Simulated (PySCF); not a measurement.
# Heteronuclear NMR

Geometry (Å), atoms numbered from 1 in this order:
```xyz
6

O    -1.1493   -1.0800   -0.7739
C    -0.7302   -0.1656   -0.1661
F    -1.5314    0.7743    0.3565
C     0.7309    0.1655    0.1600
O     1.1503    1.0797    0.7679
F     1.5328   -0.7720   -0.3660
```

[PySCF 2.14.0 with density-fitted response routines: GFN2-xTB structure; B3LYP/pcJ-1 coupling constants; σ from GIAO-PBE0/pcSseg-1; in vacuum; one computed conformer; fast rotation and ring inversion assumed for equivalent nuclei; no relativistic terms]

(1) What are the 19F shifts?

(2) Where does 17O resonate?

## Answers

(1) 
```json
{"atoms": "F3/F6", "environment": "fluorine bonded to C", "σ (ppm)": "132.8", "δ (ppm)": "26.2"}
```

Shieldings were converted by a linear fit to measured shifts: 19F (scatter 6.0 ppm rms, 7.0 ppm with the 5 outliers that the fit left out vs CFCl3, solution or neat liquid, with a term for F on sp3 carbon). Occasional misses reach two or three times the rms, and more in compound classes unlike the fitted ones. Couplings are scaled by factors fitted to measured values: 1J(C,F) × 0.77 (rms 8.7 Hz), 2J(C,F) × 1.14 (rms 1.9 Hz, 10.1 with 1 outliers); all others are unscaled and can be 10–30 % off.

Couplings (the largest are listed; each averaged over equivalent pairs): 1J(C2,F3) = -338.5 Hz, 2J(C2,F6) = 116.3 Hz, 2J(O1,F3) = 79.4 Hz, 3J(F3,F6) = 123.4 Hz, 3J(O1,F6) = -5.8 Hz.

On a 600 MHz spectrometer 19F resonates near 564.6 MHz, so 1 ppm is 564.6 Hz.

(2) 
```tsv
atoms	environment	σ (ppm)	δ (ppm)
O1/O5	carbonyl oxygen	-141.6	395.7
```

Shieldings were converted by a linear fit to measured shifts: 17O: δ = 266.70 − 0.911σ (rms 10.7 ppm, 155 shifts, 12.2 ppm with the 3 outliers that the fit left out vs liquid water, solution or neat liquid). A few per cent of atoms miss by over 2 rms, more outside the fitted compound classes. Couplings are scaled by factors fitted to measured values: 1J(C,F) × 0.77 (rms 8.7 Hz), 2J(C,F) × 1.14 (rms 1.9 Hz, 10.1 with 1 outliers); all others are unscaled and can be 10–30 % off.

Couplings (the largest are listed; each averaged over equivalent pairs; quadrupolar broadening usually hides them): 1J(O1,C2) = 22.5 Hz, 2J(O1,F3) = 79.4 Hz, 2J(O1,C4) = -6.0 Hz, 3J(O1,O5) = 9.6 Hz, 3J(O1,F6) = -5.8 Hz.

On a 300 MHz spectrometer 17O resonates near 40.7 MHz, so 1 ppm is 40.7 Hz.

Wall time of the runs with 6 atoms in the input: PBE0/pcSseg-1 NMR shielding, 6.2 s; B3LYP/pcJ-1 indirect spin-spin coupling, 14 s. They ran on one thread (processor not recorded). This isn't a like-for-like benchmark.
